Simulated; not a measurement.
Relaxed structures of C2H4OS, singlet (PBE0-D4/def2-TZVP; forces vanish, vibrations not checked; lower isomers may exist, and structures with a doubtful reference or unclear bonds are left out; Å). Computed with an electronic-structure code (basis: def2-TZVPP); correlated methods freeze the cores.

Task: Rank them by CCSD(T) energy, lowest first, and give each one's height above the lowest. Links in brackets join atoms within 1.22 times the sum of their covalent radii (1.1 for two metals). (An estimate is asked for; the value comes from the calculation.)
A.
C₂H₄OS (SC1CO1)
```
8
angstrom
S -1.5607 0.6363 -0.6639
C 0.0001 0.3911 0.1503
C 0.4980 -0.9715 0.2923
O 1.1042 -0.0555 -0.6039
H -1.3171 1.8921 -1.0737
H 0.2406 1.1274 0.9119
H 1.0867 -1.2372 1.1660
H -0.0519 -1.7825 -0.1790
```
B.
C₂H₄OS ([OH][CH2][C][SH])
```
8
angstrom
S -1.6392 0.6607 -0.0960
C -0.0645 0.4738 -0.5441
C 0.5739 -0.7611 -0.0605
O 1.9152 -0.8745 -0.4695
H -1.8957 1.8486 -0.6869
H 2.0968 -0.0830 -0.9879
H 0.5280 -0.8002 1.0405
H 0.0119 -1.6393 -0.4196
```
C.
C₂H₄OS (O=CCS)
```
8
angstrom
S -1.7107 0.7463 -0.3124
C -0.1740 0.7233 0.6470
C 0.6859 -0.3969 0.1392
O 1.7392 -0.2308 -0.4101
H -1.1365 1.0227 -1.4948
H 0.3516 1.6758 0.5959
H 0.2515 -1.4097 0.2699
H -0.4850 0.5245 1.6760
```

Result: Computed: C (0.000 eV), A (1.002 eV), B (2.487 eV). Heights count from the lowest.

T1 diagnostic: at most 0.019. The restricted Hartree–Fock reference is unstable towards an unrestricted one at one or more of these structures.

For scale, one of the runs: CCSD(T)/def2-TZVPP, 191 basis functions, launched by `dft run in.yaml --threads 2 --pin off --events-out ev --progress --plain --max-ram 4352MiB`. Time: 77 s of wall clock on 2 CPU threads of an Arm Neoverse V1; the host was shared. Peak host memory: 2.1 GiB.
